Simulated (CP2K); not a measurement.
# GFN1-xTB run of CH5BF− (SMILES [BH3-]CF)

Aim: the energy change on altering one bond length of CH5BF− at GFN1-xTB, from 2 runs. 

The results are computed with CP2K 2026.2.

1 further run of the same task is left out (it didn't finish).

**1. Starting point**

CH5BF− has 8 atoms, charge -1, and is taken as a singlet. As SMILES, `[BH3-]CF`. Geometry: relaxed at GFN2-xTB.

Bond lengths: B1–C2 1.647 Å, C2–F3 1.416 Å, B1–H4 1.217 Å, B1–H5 1.217 Å, B1–H6 1.226 Å, C2–H7 1.100 Å, C2–H8 1.101 Å. Some angles: B1–C2–F3 115.9°, B1–C2–H7 112.4°, B1–C2–H8 112.5°, F3–C2–H7 103.9°, F3–C2–H8 103.9°, C2–B1–H4 110.7°, C2–B1–H5 110.6°, C2–B1–H6 105.8°, H7–C2–H8 107.3°, H4–B1–H5 110.4°.

**2. Energy and gradient at GFN1-xTB**

molecule.inp reads:

```
&GLOBAL
 PROJECT molecule
 RUN_TYPE ENERGY_FORCE
 PRINT_LEVEL MEDIUM
&END GLOBAL
&FORCE_EVAL
 METHOD QS
 &DFT
  CHARGE -1
  # Quickstep
  &QS
   METHOD XTB
   EPS_DEFAULT 1.0E-10
   &XTB
    GFN_TYPE TBLITE
    &TBLITE
     METHOD GFN1
    &END TBLITE
    CHECK_ATOMIC_CHARGES F
   &END XTB
  &END QS
  # isolated system
  &POISSON
   PERIODIC NONE
   POISSON_SOLVER ANALYTIC
  &END POISSON
  # SCF settings
  &SCF
   SCF_GUESS ATOMIC
   EPS_SCF 1.0E-07
   MAX_SCF 150
   ADDED_MOS 8
   &DIAGONALIZATION
    ALGORITHM STANDARD
   &END DIAGONALIZATION
   &MIXING
    METHOD DIRECT_P_MIXING
    ALPHA 0.4
   &END MIXING
   &SMEAR ON
    METHOD FERMI_DIRAC
    ELECTRONIC_TEMPERATURE [K] 300
   &END SMEAR
  &END SCF
  # extra output
  &PRINT
   &MOMENTS
    PERIODIC F
    REFERENCE COM
    MAX_MOMENT 1
   &END MOMENTS
   &MO ON
    ENERGIES T
    OCCUPATION_NUMBERS T
    NDIGITS 6
    &EACH
     QS_SCF 0
    &END EACH
    ADD_LAST NUMERIC
   &END MO
   &HIRSHFELD OFF
   &END HIRSHFELD
  &END PRINT
 &END DFT
 # structure
 &SUBSYS
  # vacuum box
  &CELL
   ABC 12.9 12.9 12.5
   PERIODIC NONE
  &END CELL
  &COORD
   B     -0.551780     0.539550    -0.373100
   C      0.485140    -0.493460     0.382030
   F      1.540350    -1.002140    -0.412970
   H     -1.114370    -0.016270    -1.298200
   H      0.038640     1.528210    -0.767380
   H     -1.377000     0.863650     0.473950
   H      0.998440    -0.024140     1.234850
   H     -0.019400    -1.395390     0.760820
  &END COORD
  &TOPOLOGY
   &CENTER_COORDINATES
   &END CENTER_COORDINATES
  &END TOPOLOGY
 &END SUBSYS
 &PRINT
  &FORCES ON
  &END FORCES
 &END PRINT
&END FORCE_EVAL
```

On the command line:

```sh
$ OMP_NUM_THREADS=1 cp2k.psmp -i molecule.inp > molecule.out 2>&1
```

Output:

```text
CP2K| version string:                                       CP2K version 2026.2
[...]
 GLOBAL| Method name                                                        CP2K
[...]
 GLOBAL| Run type                                                   ENERGY_FORCE
[...]
                             - Atoms:                                          8
[...]
                             - Spherical basis functions:                     22
[...]
 Number of electrons:                                                         20
[...]
  *** SCF run converged in    11 steps ***
[...]
  Fermi energy:                                                 0.06365746743111
[...]
 TB_DIPOLE| Moment [Debye]          2.67078379      -2.47502789       1.41195501
 TB_DIPOLE| Derivative [a.u.]       0.00000000       0.00000000       0.00000000
[...]
 ENERGY| Total FORCE_EVAL ( QS ) energy [hartree]            -11.545952613299301
 FORCES| Atomic forces [hartree/bohr]
 FORCES|   Atom     x               y               z               |f|
 FORCES|      1  3.05809936E-03 -3.17406334E-03  2.44217320E-03   5.03893438E-03
 FORCES|      2 -1.86767055E-03  2.36080889E-03 -2.94473016E-03   4.21106253E-03
 FORCES|      3 -1.19804888E-03  1.11905660E-03 -6.58350282E-04   1.76664481E-03
 FORCES|      4 -4.59642820E-04 -7.28898143E-04 -9.86729140E-04   1.31003756E-03
 FORCES|      5  7.31765976E-04  9.30626134E-04 -3.49819355E-04   1.23447156E-03
 FORCES|      6  2.28622960E-04 -1.69307269E-04  1.37487129E-04   3.15968543E-04
 FORCES|      7  5.13162780E-04  7.65212253E-04  1.56326004E-03   1.81457096E-03
 FORCES|      8 -1.00628882E-03 -1.10343512E-03  7.96708559E-04   1.69261064E-03
 FORCES| Sum    -1.15142271E-16 -7.41594286E-17 -9.15066634E-17
 FORCES| Total atomic force                                       1.64714398E-16
[...]
```

Wall time 0.26 s (1 thread of Arm Neoverse V1, shared host).

**3. The distorted shape, same level**

gas.inp reads:

```
&GLOBAL
  PROJECT gas
  RUN_TYPE ENERGY_FORCE
  PRINT_LEVEL MEDIUM
&END GLOBAL
&FORCE_EVAL
  METHOD QUICKSTEP
  &DFT
    CHARGE -1
    &QS
      METHOD XTB
      EPS_DEFAULT 1.0E-10
      &XTB
        GFN_TYPE TBLITE
        &TBLITE
          METHOD GFN1
        &END TBLITE
        CHECK_ATOMIC_CHARGES F
      &END XTB
    &END QS
    ! isolated system
    &POISSON
      PERIODIC NONE
      POISSON_SOLVER ANALYTIC
    &END POISSON
    &SCF
      SCF_GUESS ATOMIC
      EPS_SCF 1.0E-07
      MAX_SCF 150
      ADDED_MOS 8
      &DIAGONALIZATION
        ALGORITHM STANDARD
      &END DIAGONALIZATION
      &MIXING
        METHOD DIRECT_P_MIXING
        ALPHA 0.4
      &END MIXING
      &SMEAR ON
        METHOD FERMI_DIRAC
        ELECTRONIC_TEMPERATURE [K] 300
      &END SMEAR
    &END SCF
    ! extra output
    &PRINT
      &MOMENTS
        PERIODIC F
        REFERENCE COM
        MAX_MOMENT 1
      &END MOMENTS
      &MO ON
        ENERGIES T
        OCCUPATION_NUMBERS T
        NDIGITS 6
        &EACH
          QS_SCF 0
        &END EACH
        ADD_LAST NUMERIC
      &END MO
      &HIRSHFELD OFF
      &END HIRSHFELD
    &END PRINT
  &END DFT
  &SUBSYS
    &CELL
      ABC 12.8 12.8 12.5
      PERIODIC NONE
    &END CELL
    &COORD
      B     -0.448101     0.436262    -0.297596
      C      0.485140    -0.493460     0.382030
      F      1.540350    -1.002140    -0.412970
      H     -1.010691    -0.119558    -1.222696
      H      0.142319     1.424922    -0.691876
      H     -1.273321     0.760362     0.549454
      H      0.998440    -0.024140     1.234850
      H     -0.019400    -1.395390     0.760820
    &END COORD
    &TOPOLOGY
      &CENTER_COORDINATES
      &END CENTER_COORDINATES
    &END TOPOLOGY
  &END SUBSYS
  &PRINT
    &FORCES ON
    &END FORCES
  &END PRINT
&END FORCE_EVAL
```

On the command line:

```sh
$ OMP_NUM_THREADS=1 cp2k.psmp gas.inp > gas.out
```

Output:

```text
CP2K| version string:                                       CP2K version 2026.2
[...]
 GLOBAL| Method name                                                        CP2K
[...]
 GLOBAL| Run type                                                   ENERGY_FORCE
[...]
                             - Atoms:                                          8
[...]
                             - Spherical basis functions:                     22
[...]
 Number of electrons:                                                         20
[...]
  *** SCF run converged in    10 steps ***
[...]
  Fermi energy:                                                 0.06842042624892
[...]
 TB_DIPOLE| Moment [Debye]          2.52177847      -2.34646996       1.36193361
 TB_DIPOLE| Derivative [a.u.]       0.00000000       0.00000000       0.00000000
[...]
 ENERGY| Total FORCE_EVAL ( QS ) energy [hartree]            -11.535534494400721
 FORCES| Atomic forces [hartree/bohr]
 FORCES|   Atom     x               y               z               |f|
 FORCES|      1 -4.22694969E-02  4.27800696E-02 -3.29611800E-02   6.85804936E-02
 FORCES|      2  4.18182891E-02 -4.33322347E-02  3.52123806E-02   6.97593264E-02
 FORCES|      3  4.31985852E-03 -2.51718194E-03 -2.01753259E-03   5.39145808E-03
 FORCES|      4 -4.40023707E-03  1.53453555E-03 -4.16417791E-03   6.24958105E-03
 FORCES|      5 -1.63185717E-03  5.30178323E-03 -2.78968095E-03   6.20920148E-03
 FORCES|      6 -3.05372037E-03  2.50404600E-03 -5.29510522E-04   3.98444925E-03
 FORCES|      7  3.69035642E-03 -1.78171415E-03  4.15649788E-03   5.83692645E-03
 FORCES|      8  1.52680746E-03 -4.48930352E-03  3.09320345E-03   5.66152760E-03
 FORCES| Sum     4.11996826E-17 -2.60208521E-18 -1.06685494E-16
 FORCES| Total atomic force                                       1.14393965E-16
[...]
```

Run time: 0.26 s. Hardware: 1 thread of Arm Neoverse V1, shared host.

**4. Outcome**

At GFN1-xTB:

```
                                                         quantity         value
                                        first shape: total energy  -11.54595 Eh
                                         first shape: HOMO energy      -5.25 eV
                                         first shape: LUMO energy       2.63 eV
                                       first shape: HOMO–LUMO gap       7.88 eV
                            first shape: largest force on an atom    0.259 eV/Å
                                    distorted shape: total energy  -11.53553 Eh
                                     distorted shape: HOMO energy      -5.05 eV
                                     distorted shape: LUMO energy       2.76 eV
                                   distorted shape: HOMO–LUMO gap       7.81 eV
                        distorted shape: largest force on an atom    3.587 eV/Å
energy change with the B1–C2 bond shortened from 1.647 to 1.482 Å      0.283 eV
```

With the B1–C2 bond shortened from 1.647 to 1.482 Å the energy rises by 0.28 eV (6.5 kcal/mol). The first shape isn't relaxed at this level, so the change isn't measured from a minimum. The largest force (first shape) is 0.26 eV/Å: the shape isn't a stationary point for this species at this level.
